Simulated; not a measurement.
in.yaml

```yaml
crystal:
  periodic: [false, false, false]
  atoms:
    - {symbol: Ge, position_ang: [0.000000, 0.000000, 0.000000]}
    - {symbol: O, position_ang: [0.000000, 0.000000, 2.423400]}
basis:
  gaussian: {orbitals: def2-SVP}
total_charge: 1
magnetization: {spin_polarized: true, initial_magnetization: 1}
hamiltonian: {xc: hf}
output: {orbitals: {seedname: orbitals}}
```

```sh
$ dft run in.yaml --threads 1 --pin off --events-out ev --progress --plain --max-ram 2393MiB
```

Output:

```
444 factors; integrals over basis functions are off by at most 6.8e-4 eV
mean field evaluation 1: about -58458.1108 eV, gradient 6.7e1 eV
mean field evaluation 2: about -58458.1590 eV, gradient 6.6e1 eV
mean field evaluation 4: about -58477.4198 eV, gradient 3.7e1 eV
mean field evaluation 8: about -58488.2391 eV, gradient 1.7e0 eV
mean field evaluation 16: about -58488.2935 eV, gradient 3.1e-1 eV
mean field evaluation 32: about -58491.4338 eV, gradient 2.6e-3 eV
mean field evaluation 64: about -58487.5074 eV, gradient 3.6e-1 eV
mean field evaluation 96: about -58491.1588 eV, gradient 2.3e0 eV
mean field evaluation 128: about -58484.6068 eV, gradient 1.7e1 eV
mean field evaluation 160: about -58491.0992 eV, gradient 2.9e-1 eV
mean field evaluation 192: about -58489.9483 eV, gradient 1.5e0 eV
mean field evaluation 224: about -58490.3646 eV, gradient 9.0e-1 eV
mean field evaluation 256: about -58490.1528 eV, gradient 2.6e0 eV
mean field evaluation 288: about -58490.1434 eV, gradient 1.3e1 eV
mean field evaluation 320: about -58490.3569 eV, gradient 4.1e-1 eV
mean field evaluation 352: about -58489.6071 eV, gradient 2.5e0 eV
mean field evaluation 384: about -58488.2921 eV, gradient 1.3e-1 eV
mean field evaluation 416: about -58488.3038 eV, gradient 3.5e-1 eV
mean field evaluation 448: about -58490.0685 eV, gradient 1.6e0 eV
mean field evaluation 480: about -58469.4970 eV, gradient 4.2e1 eV
mean field evaluation 512: about -58479.4441 eV, gradient 8.2e0 eV
mean field -58491.43384558 eV, -2149.5205469073 hartree, gradient 8.7e-6 eV, S^2 1.742795; 15 other end points of the search recorded, 0 dependent functions left out
reference -58491.43384558 eV, -2149.5205469073 hartree; 20, 19 occupied and 26, 27 virtual orbitals, 444 factors
Total energy: -58491.43384558 eV, -2149.5205469073 hartree
```

Ran on 1 thread of Arm Neoverse V2, shared host: 4 s wall, 0.21 GiB peak host memory.
